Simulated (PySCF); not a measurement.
Q: Give a CAM-B3LYP/6-31G* geometry of `Cc1ccco1`.

A: 
Z-matrix in Å and degrees, rows numbered from 1:
```
C 
C   1  1.4863
C   2  1.3573  1  133.73
C   3  1.4334  2  106.61  1  -179.76
C   4  1.3529  3  105.90  2    -0.01
O   5  1.3588  4  110.45  3    -0.00
H   1  1.0951  2  111.37  3  -121.32
H   1  1.0952  2  111.40  3   118.60
H   1  1.0920  2  109.87  3    -1.35
H   3  1.0805  2  126.10  1     0.27
H   4  1.0802  3  127.44  2  -179.98
H   5  1.0787  4  133.77  3   179.96
```

The 4 C–C bonds span 1.353 Å (C4–C5, aromatic) to 1.486 Å (C1–C2, drawn single), a spread of 0.133 Å. The 6 heavy atoms lie in one plane (0.001 Å rms). The 5-membered ring C2–C3–C4–C5–O6 has internal angles of 105.9° to 110.4° (sum 540°, against 540° for a flat polygon); it is planar, 0.00 Å rms from its mean plane, widest ring torsion 0°. O6 (furan-type oxygen) is bent (angle 107.4°).

The calculation used CAM-B3LYP/6-31G* geometry optimisation, gas phase in PySCF.

Point group: Cs (every atom within 0.08 Å of its image). Whether it is a minimum is left open (no frequencies).

Timing: the CAM-B3LYP/6-31G* geometry optimisation behind this (12 atoms in its input) needed 21 s of wall time on one thread of Arm Neoverse V1, with a peak memory of 0.45 GiB. The host was shared, so the time is rough.
